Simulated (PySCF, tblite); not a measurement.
# C₇F₆O₂, a complex of two parts: infrared bands, interaction energy, NMR shifts, core binding energies and electronic excitations, part 2 of 4

tblite 0.8.0 and PySCF 2.14.0. Atoms count from 0, parts from 1.

## (5) Nuclear shieldings: PBE0/pcSseg-1

Job settings and geometry (Å):

```
{"job": {"kind": "nmr", "xc": "PBE0", "basis": "pcSseg-1"}, "charge": 0, "multiplicity": 1, "parts": [{"atoms": "0-11", "charge": 0, "multiplicity": 1}, {"atoms": "12-14", "charge": 0, "multiplicity": 1}]}
F      0.863938     2.503279     0.016844
C      0.426088     1.247501     0.036604
C      1.334934     0.192681     0.049978
F      2.641591     0.440785     0.044886
C      0.875831    -1.121614     0.068167
F      1.744319    -2.129189     0.085738
C     -0.491799    -1.380412     0.073128
F     -0.931086    -2.636257     0.104711
C     -1.400820    -0.326148     0.061271
F     -2.707521    -0.576086     0.075304
C     -0.941996     0.988002     0.043137
F     -1.809908     1.995788     0.031911
O     -0.418683    -0.821787     2.905915
C     -0.721342    -1.418985     3.837773
O     -1.022872    -2.014067     4.762652
```

With the program's defaults for keys left out, this is: GIAO PBE0/pcSseg-1 NMR shielding, non-relativistic, gas phase.

The log of the run:

```text
coarse grid: 16296 points
cycle   1  E = -1014.6943149326  dE =  3.209e+00  |g| = 1.250e+00  |ddm| = 4.166e+00
cycle   2  E = -1014.2557475387  dE =  4.386e-01  |g| = 2.079e+00  |ddm| = 2.263e+00
cycle   3  E = -1014.9518843984  dE = -6.961e-01  |g| = 1.457e-01  |ddm| = 1.516e+00
cycle   4  E = -1014.9527456403  dE = -8.612e-04  |g| = 1.260e-01  |ddm| = 1.409e-01
cycle   5  E = -1014.9554214399  dE = -2.676e-03  |g| = 2.637e-02  |ddm| = 7.075e-02
cycle   6  E = -1014.9555140843  dE = -9.264e-05  |g| = 1.346e-02  |ddm| = 1.951e-02
cycle   7  E = -1014.9555446057  dE = -3.052e-05  |g| = 6.370e-04  |ddm| = 7.303e-03
cycle   8  E = -1014.9555446774  dE = -7.175e-08  |g| = 1.497e-04  |ddm| = 6.143e-04
final grid: 170496 points
cycle   9  E = -1015.0998884903  dE = -4.836e-05  |g| = 1.308e-02  |ddm| = 4.887e-02
cycle  10  E = -1015.0998440147  dE =  4.448e-05  |g| = 2.120e-02  |ddm| = 1.969e-02
cycle  11  E = -1015.0999173339  dE = -7.332e-05  |g| = 8.520e-04  |ddm| = 1.213e-02
cycle  12  E = -1015.0999173993  dE = -6.543e-08  |g| = 5.391e-04  |ddm| = 8.507e-04
cycle  13  E = -1015.0999174439  dE = -4.457e-08  |g| = 1.900e-04  |ddm| = 3.362e-04
cycle  14  E = -1015.0999174502  dE = -6.279e-09  |g| = 4.480e-05  |ddm| = 1.067e-04
cycle  15  E = -1015.0999174505  dE = -3.222e-10  |g| = 1.071e-05  |ddm| = 3.527e-05
converged SCF energy = -1015.0999174505

GIAO shielding tensors (ppm)
atom      isotropic    diamagn.    paramagn.     s11        s22        s33       span
  0 F      346.977     472.319    -125.342    275.680    294.614    470.637    194.957
  1 C       38.245     253.159    -214.914      0.944     14.893     98.897     97.953
  2 C       38.158     253.249    -215.091      0.586     14.885     99.004     98.418
  3 F      347.167     472.401    -125.234    275.732    294.983    470.785    195.053
  4 C       37.656     253.543    -215.888     -1.289     14.779     99.477    100.766
  5 F      347.624     472.777    -125.153    276.040    295.584    471.249    195.209
  6 C       36.589     254.255    -217.666     -4.328     14.049    100.047    104.375
  7 F      347.797     473.447    -125.651    277.001    294.630    471.760    194.759
  8 C       37.372     253.697    -216.325     -2.139     14.611     99.644    101.783
  9 F      347.612     472.955    -125.343    276.034    295.416    471.387    195.353
 10 C       38.123     253.300    -215.177      0.389     14.907     99.074     98.686
 11 F      347.328     472.458    -125.130    275.874    295.241    470.870    194.997
 12 O      225.114     398.049    -172.935    128.731    129.790    416.821    288.091
 13 C       57.154     260.690    -203.536    -58.623    -58.350    288.435    347.058
 14 O      217.196     398.023    -180.827    118.776    118.988    413.824    295.048

== part 1 alone, relaxed ==
coarse grid: 13032 points
cycle   1  E = -826.4729121078  dE =  2.509e+00  |g| = 9.601e-01  |ddm| = 3.799e+00
cycle   2  E = -826.1997563733  dE =  2.732e-01  |g| = 1.637e+00  |ddm| = 2.125e+00
cycle   3  E = -826.6201606547  dE = -4.204e-01  |g| = 9.994e-02  |ddm| = 1.432e+00
cycle   4  E = -826.6217717159  dE = -1.611e-03  |g| = 1.526e-02  |ddm| = 6.354e-02
cycle   5  E = -826.6218116704  dE = -3.995e-05  |g| = 1.177e-03  |ddm| = 1.200e-02
cycle   6  E = -826.6218119236  dE = -2.532e-07  |g| = 2.302e-04  |ddm| = 1.024e-03
final grid: 136872 points
cycle   7  E = -826.7268096209  dE = -4.948e-05  |g| = 7.634e-03  |ddm| = 4.595e-02
cycle   8  E = -826.7267920366  dE =  1.758e-05  |g| = 1.319e-02  |ddm| = 1.666e-02
cycle   9  E = -826.7268204451  dE = -2.841e-05  |g| = 5.244e-04  |ddm| = 1.010e-02
cycle  10  E = -826.7268205003  dE = -5.529e-08  |g| = 1.230e-04  |ddm| = 5.344e-04
cycle  11  E = -826.7268205025  dE = -2.125e-09  |g| = 5.677e-05  |ddm| = 1.225e-04
cycle  12  E = -826.7268205030  dE = -5.232e-10  |g| = 1.266e-05  |ddm| = 5.389e-05
converged SCF energy = -826.7268205030

GIAO shielding tensors (ppm)
atom      isotropic    diamagn.    paramagn.     s11        s22        s33       span
  0 F      345.729     472.422    -126.693    273.976    293.203    470.008    196.032
  1 C       38.319     253.372    -215.053      0.709     15.722     98.525     97.816
  2 C       38.318     253.373    -215.056      0.689     15.737     98.527     97.837
  3 F      345.737     472.424    -126.687    273.960    293.250    470.000    196.041
  4 C       38.317     253.375    -215.057      0.706     15.716     98.530     97.824
  5 F      345.744     472.426    -126.681    273.938    293.258    470.037    196.099
  6 C       38.322     253.367    -215.045      0.714     15.728     98.524     97.810
  7 F      345.741     472.421    -126.680    273.987    293.232    470.005    196.018
  8 C       38.315     253.375    -215.061      0.699     15.721     98.525     97.825
  9 F      345.725     472.426    -126.701    273.968    293.216    469.992    196.025
 10 C       38.320     253.368    -215.048      0.720     15.715     98.526     97.805
 11 F      345.753     472.425    -126.672    273.984    293.272    470.004    196.021

== part 2 alone, relaxed ==
coarse grid: 3264 points
cycle   1  E = -188.2137328585  dE =  6.912e-01  |g| = 8.214e-01  |ddm| = 1.700e+00
cycle   2  E = -188.0229245008  dE =  1.908e-01  |g| = 1.355e+00  |ddm| = 8.845e-01
cycle   3  E = -188.3320503629  dE = -3.091e-01  |g| = 2.431e-02  |ddm| = 5.567e-01
cycle   4  E = -188.3321398973  dE = -8.953e-05  |g| = 9.695e-03  |ddm| = 2.056e-02
cycle   5  E = -188.3321582417  dE = -1.834e-05  |g| = 1.550e-03  |ddm| = 6.202e-03
cycle   6  E = -188.3321585787  dE = -3.370e-07  |g| = 3.345e-04  |ddm| = 6.878e-04
final grid: 33624 points
cycle   7  E = -188.3718818459  dE =  4.617e-06  |g| = 1.115e-02  |ddm| = 1.120e-02
cycle   8  E = -188.3718502623  dE =  3.158e-05  |g| = 1.776e-02  |ddm| = 1.130e-02
cycle   9  E = -188.3719018166  dE = -5.155e-05  |g| = 6.036e-04  |ddm| = 7.108e-03
cycle  10  E = -188.3719018623  dE = -4.570e-08  |g| = 3.587e-04  |ddm| = 4.287e-04
cycle  11  E = -188.3719018856  dE = -2.323e-08  |g| = 3.314e-05  |ddm| = 1.767e-04
cycle  12  E = -188.3719018858  dE = -2.081e-10  |g| = 2.179e-06  |ddm| = 1.865e-05
converged SCF energy = -188.3719018858

GIAO shielding tensors (ppm)
atom      isotropic    diamagn.    paramagn.     s11        s22        s33       span
  0 O      222.260     398.148    -175.888    125.956    125.956    414.868    288.912
  1 C       56.643     260.913    -204.270    -58.448    -58.448    286.826    345.274
  2 O      222.274     398.147    -175.874    125.977    125.977    414.868    288.891
```

Run time: 76 s. Hardware: 1 thread of Intel Xeon 6975P-C, shared host; peak memory 1.2 GiB.

Shifts follow as δ = σ(reference) − σ, with reference shieldings (ppm) from runs at the same level and on the same kind of geometry: 13C TMS 186.9, 19F CFCl3 170.9, 17O H2O 336.1. The references are single molecules in the gas phase, so shifts against H2O, NH3, PH3, H3PO4 or CFCl3 are not on the usual liquid scales and can be off by tens of ppm.

```tsv
atoms	environment	σ (ppm)	δ (ppm)
C6	carbon bonded to 2 C, F	36.6	150.3
C8	carbon bonded to 2 C, F	37.4	149.6
C4	carbon bonded to 2 C, F	37.7	149.3
C10	carbon bonded to 2 C, F	38.1	148.8
C2	carbon bonded to 2 C, F	38.2	148.8
C1	carbon bonded to 2 C, F	38.2	148.7
C13	carbon bonded to 2 O	57.2	129.8
F0	fluorine bonded to C	347.0	-176.0
F3	fluorine bonded to C	347.2	-176.2
F11	fluorine bonded to C	347.3	-176.4
F9	fluorine bonded to C	347.6	-176.7
F5	fluorine bonded to C	347.6	-176.7
F7	fluorine bonded to C	347.8	-176.9
O14	oxygen bonded to C	217.2	118.9
O12	oxygen bonded to C	225.1	111.0
```

The run also stored atomic charges by several schemes (e):

```tsv
atoms	Mulliken	IAO	Hirshfeld	ESP fit
F0	-0.25	-0.23	-0.06	-0.10
C1	0.24	0.23	0.06	0.11
C2	0.25	0.23	0.06	0.08
F3	-0.25	-0.23	-0.06	-0.10
C4	0.26	0.23	0.06	0.13
F5	-0.25	-0.23	-0.06	-0.10
C6	0.24	0.23	0.05	0.03
F7	-0.25	-0.23	-0.06	-0.08
C8	0.26	0.23	0.06	0.12
F9	-0.25	-0.23	-0.06	-0.10
C10	0.25	0.23	0.06	0.09
F11	-0.25	-0.23	-0.06	-0.10
O12	-0.36	-0.37	-0.16	-0.38
C13	0.68	0.71	0.34	0.79
O14	-0.31	-0.34	-0.16	-0.38
```

Mayer bond orders: F0–C1 0.89, C1–C2 1.34, C2–F3 0.89, C2–C4 1.35, C4–F5 0.89, C4–C6 1.35, C6–F7 0.89, C6–C8 1.35, C8–F9 0.89, C8–C10 1.35, C10–F11 0.89, C10–C1 1.34, O12–C13 2.04, C13–O14 2.10.

Ring of atoms C1, C2, C4, C6, C8, C10: NICS(0) -17.6, NICS(1) -12.3, NICS(1)zz -26.1 ppm (means of both faces).

Against the parts alone, each relaxed by itself:

```tsv
atom	σ alone (ppm)	σ in the cluster	shift on binding (ppm)
O14	222.27	217.20	+5.08
O12	222.26	225.11	-2.85
F7	345.74	347.80	-2.06
F9	345.73	347.61	-1.89
F5	345.74	347.62	-1.88
```

## (6) X-ray photoelectron lines: SCAN, X2C

The job, as its differences from that of step 5:

```diff
@@ -1,2 +1,2 @@
-{"job": {"kind": "nmr", "xc": "PBE0", "basis": "pcSseg-1"}, "charge": 0, "multiplicity": 1, "parts": [{"atoms": "0-11", "charge": 0, "multiplicity": 1}, {"atoms": "12-14", "charge": 0, "multiplicity": 1}]}
+{"job": {"kind": "xps", "holes": 3}, "charge": 0, "multiplicity": 1, "parts": [{"atoms": "0-11", "charge": 0, "multiplicity": 1}, {"atoms": "12-14", "charge": 0, "multiplicity": 1}]}
 F      0.863938     2.503279     0.016844
```

Method: delta-SCF UKS SCAN, pcX-2 on the ionised atom, pcseg-1 elsewhere, spin-free X2C.

The log of the run:

```text
ground state, core basis on atom 4 (C), 241 functions
  cycle   1  E = -1016.24376180  |g| = 1.09e+00
  cycle   2  E = -1015.67264859  |g| = 2.13e+00
  cycle   3  E = -1016.43497907  |g| = 2.15e-01
  cycle   4  E = -1016.43908040  |g| = 1.65e-01
  cycle   5  E = -1016.44393807  |g| = 4.03e-02
  cycle   6  E = -1016.44416804  |g| = 2.29e-02
  cycle   7  E = -1016.44426430  |g| = 2.88e-03
  cycle   8  E = -1016.44426353  |g| = 5.23e-04
  cycle   9  E = -1016.44426481  |g| = 3.96e-04
  E(ground) = -1016.44768981 Eh
hole in C 1s of atom 4
  cycle   1  E = -1005.05747296  |g| = 1.52e+00
  cycle   2  E = -1000.45629957  |g| = 3.09e+00
  cycle   3  E = -1005.10463114  |g| = 1.09e+00
  cycle   4  E = -1005.54359063  |g| = 5.12e-01
  cycle   5  E = -1005.62046798  |g| = 2.25e-01
  cycle   6  E = -1005.62850213  |g| = 1.74e-01
  cycle   7  E = -1005.63947585  |g| = 3.48e-02
  cycle   8  E = -1005.63981570  |g| = 1.70e-02
  cycle   9  E = -1005.63993398  |g| = 5.28e-03
  cycle  10  E = -1005.63995305  |g| = 3.14e-03
  cycle  11  E = -1005.63995984  |g| = 1.63e-03
  cycle  12  E = -1005.63996698  |g| = 1.11e-03
  cycle  13  E = -1005.63996779  |g| = 6.41e-04
  cycle  14  E = -1005.63996891  |g| = 4.71e-04
  E(ion) = -1005.64555586 Eh   <S^2> = 0.7804   hole on atom = 1.000   binding energy = 293.941 eV
ground state, core basis on atom 6 (C), 241 functions
  cycle   1  E = -1016.44359570  |g| = 6.00e-02
  cycle   2  E = -1016.44341354  |g| = 3.57e-02
  cycle   3  E = -1016.44327193  |g| = 4.25e-02
  cycle   4  E = -1016.44369014  |g| = 8.85e-03
  cycle   5  E = -1016.44370800  |g| = 2.01e-03
  cycle   6  E = -1016.44370750  |g| = 9.88e-04
  cycle   7  E = -1016.44370303  |g| = 1.20e-04
  E(ground) = -1016.44698619 Eh
hole in C 1s of atom 6
  cycle   1  E = -1005.05695025  |g| = 1.52e+00
  cycle   2  E = -1000.55036383  |g| = 3.08e+00
  cycle   3  E = -1005.14107573  |g| = 1.06e+00
  cycle   4  E = -1005.53885553  |g| = 5.22e-01
  cycle   5  E = -1005.61678174  |g| = 2.40e-01
  cycle   6  E = -1005.62756060  |g| = 1.76e-01
  cycle   7  E = -1005.63891136  |g| = 3.23e-02
  cycle   8  E = -1005.63919044  |g| = 1.69e-02
  cycle   9  E = -1005.63931034  |g| = 5.19e-03
  cycle  10  E = -1005.63932914  |g| = 3.31e-03
  cycle  11  E = -1005.63934181  |g| = 1.86e-03
  cycle  12  E = -1005.63935062  |g| = 1.19e-03
  cycle  13  E = -1005.63935418  |g| = 7.41e-04
  cycle  14  E = -1005.63935480  |g| = 3.90e-04
  E(ion) = -1005.64525792 Eh   <S^2> = 0.7825   hole on atom = 1.000   binding energy = 293.930 eV
ground state, core basis on atom 12 (O), 241 functions
  cycle   1  E = -1016.46457611  |g| = 1.09e-01
  cycle   2  E = -1016.46048143  |g| = 1.61e-01
  cycle   3  E = -1016.46417488  |g| = 7.47e-02
  cycle   4  E = -1016.46513831  |g| = 2.16e-02
  cycle   5  E = -1016.46522529  |g| = 2.94e-03
  cycle   6  E = -1016.46522517  |g| = 9.83e-04
  cycle   7  E = -1016.46522872  |g| = 3.39e-04
  E(ground) = -1016.46437898 Eh
hole in O 1s of atom 12
  cycle   1  E = -995.77003705  |g| = 2.22e+00
  cycle   2  E = -991.00224151  |g| = 3.01e+00
  cycle   3  E = -979.75699514  |g| = 3.15e+00
  cycle   4  E = -995.66019510  |g| = 1.47e+00
  cycle   5  E = -996.54976400  |g| = 2.22e-01
  cycle   6  E = -996.56163385  |g| = 1.26e-01
  cycle   7  E = -996.56515894  |g| = 7.60e-02
  cycle   8  E = -996.56698449  |g| = 2.23e-02
  cycle   9  E = -996.56715306  |g| = 8.03e-03
  cycle  10  E = -996.56717935  |g| = 2.53e-03
  cycle  11  E = -996.56718110  |g| = 1.76e-03
  cycle  12  E = -996.56718254  |g| = 5.53e-04
  cycle  13  E = -996.56718358  |g| = 2.77e-04
  E(ion) = -996.56845429 Eh   <S^2> = 0.7638   hole on atom = 1.000   binding energy = 541.396 eV

== part 1 alone, relaxed ==
ground state, core basis on atom 4 (C), 199 functions
  cycle   1  E = -827.74352010  |g| = 8.20e-01
  cycle   2  E = -827.39309503  |g| = 1.67e+00
  cycle   3  E = -827.84583902  |g| = 1.41e-01
  cycle   4  E = -827.84979860  |g| = 2.59e-02
  cycle   5  E = -827.84993187  |g| = 9.36e-03
  cycle   6  E = -827.84994380  |g| = 5.33e-03
  cycle   7  E = -827.84995065  |g| = 1.15e-03
  cycle   8  E = -827.84995388  |g| = 5.63e-04
  cycle   9  E = -827.84995461  |g| = 7.88e-05
  E(ground) = -827.84241739 Eh
hole in C 1s of atom 4
  cycle   1  E = -816.45764243  |g| = 1.52e+00
  cycle   2  E = -812.71899737  |g| = 2.98e+00
  cycle   3  E = -816.29095609  |g| = 1.28e+00
  cycle   4  E = -816.96011332  |g| = 4.83e-01
  cycle   5  E = -817.01408026  |g| = 2.69e-01
  cycle   6  E = -817.03277743  |g| = 1.21e-01
  cycle   7  E = -817.03785624  |g| = 2.19e-02
  cycle   8  E = -817.03800790  |g| = 1.31e-02
  cycle   9  E = -817.03809873  |g| = 4.42e-03
  cycle  10  E = -817.03811326  |g| = 2.19e-03
  cycle  11  E = -817.03811890  |g| = 1.64e-03
  cycle  12  E = -817.03812287  |g| = 7.49e-04
  cycle  13  E = -817.03812288  |g| = 6.47e-04
  cycle  14  E = -817.03812475  |g| = 2.35e-04
  E(ion) = -817.03269132 Eh   <S^2> = 0.7806   hole on atom = 1.000   binding energy = 294.148 eV
ground state, core basis on atom 6 (C), 199 functions
  cycle   1  E = -827.84959140  |g| = 6.01e-02
  cycle   2  E = -827.84942443  |g| = 3.42e-02
  cycle   3  E = -827.84928674  |g| = 4.06e-02
  cycle   4  E = -827.84969418  |g| = 5.03e-03
  cycle   5  E = -827.84969849  |g| = 1.40e-03
  cycle   6  E = -827.84970163  |g| = 3.21e-04
  E(ground) = -827.84209577 Eh
hole in C 1s of atom 6
  cycle   1  E = -816.45748043  |g| = 1.52e+00
  cycle   2  E = -812.72517333  |g| = 2.98e+00
  cycle   3  E = -816.28770491  |g| = 1.29e+00
  cycle   4  E = -816.95939212  |g| = 4.83e-01
  cycle   5  E = -817.01341700  |g| = 2.70e-01
  cycle   6  E = -817.03215458  |g| = 1.21e-01
  cycle   7  E = -817.03725658  |g| = 2.20e-02
  cycle   8  E = -817.03741809  |g| = 1.32e-02
  cycle   9  E = -817.03750794  |g| = 4.66e-03
  cycle  10  E = -817.03752629  |g| = 2.41e-03
  cycle  11  E = -817.03753248  |g| = 1.82e-03
  cycle  12  E = -817.03753844  |g| = 8.85e-04
  cycle  13  E = -817.03753956  |g| = 7.76e-04
  cycle  14  E = -817.03754166  |g| = 2.87e-04
  E(ion) = -817.03246628 Eh   <S^2> = 0.7823   hole on atom = 1.000   binding energy = 294.145 eV

== part 2 alone, relaxed ==
ground state, core basis on atom 0 (O), 73 functions
  cycle   1  E = -188.52609275  |g| = 8.41e-01
  cycle   2  E = -188.19932576  |g| = 1.60e+00
  cycle   3  E = -188.63790665  |g| = 1.94e-01
  cycle   4  E = -188.64272928  |g| = 1.22e-01
  cycle   5  E = -188.64547408  |g| = 1.40e-02
  cycle   6  E = -188.64549959  |g| = 4.89e-03
  cycle   7  E = -188.64550518  |g| = 5.54e-04
  cycle   8  E = -188.64550449  |g| = 4.83e-05
  E(ground) = -188.64958545 Eh
hole in O 1s of atom 0
  cycle   1  E = -167.96355350  |g| = 2.22e+00
  cycle   2  E = -167.04263104  |g| = 2.44e+00
  cycle   3  E = -168.22717463  |g| = 1.14e+00
  cycle   4  E = -168.64077500  |g| = 5.56e-01
  cycle   5  E = -168.74767126  |g| = 1.13e-01
  cycle   6  E = -168.75170309  |g| = 2.83e-02
  cycle   7  E = -168.75200686  |g| = 4.81e-03
  cycle   8  E = -168.75201748  |g| = 6.17e-04
  cycle   9  E = -168.75201696  |g| = 2.24e-04
  E(ion) = -168.75807719 Eh   <S^2> = 0.7634   hole on atom = 1.000   binding energy = 541.276 eV
```

Run time: 96 s. Hardware: 1 thread of Intel Xeon 6975P-C, shared host; peak memory 0.6 GiB.

Binding energies by hole, beside the orbital energy of the ground state; the difference holds orbital relaxation and, for a density functional, its self-interaction error:

```tsv
hole	stands for	environment	ΔSCF (eV)	−ε (eV)	⟨S²⟩
C1s on C4	C4	carbon bonded to 2 C, F	293.94	277.5	0.780
C1s on C6	C6	carbon bonded to 2 C, F	293.93	277.5	0.782
O1s on O12	O12	oxygen bonded to C	541.40	519.1	0.764
```

Against the parts alone, each relaxed by itself:

```tsv
hole	alone (eV)	in the cluster	change (eV)
C1s on C4	294.15	293.94	-0.21
C1s on C6	294.15	293.93	-0.22
O1s on O12	541.28	541.40	+0.12
```

(Part 2 of 4 ends here.)
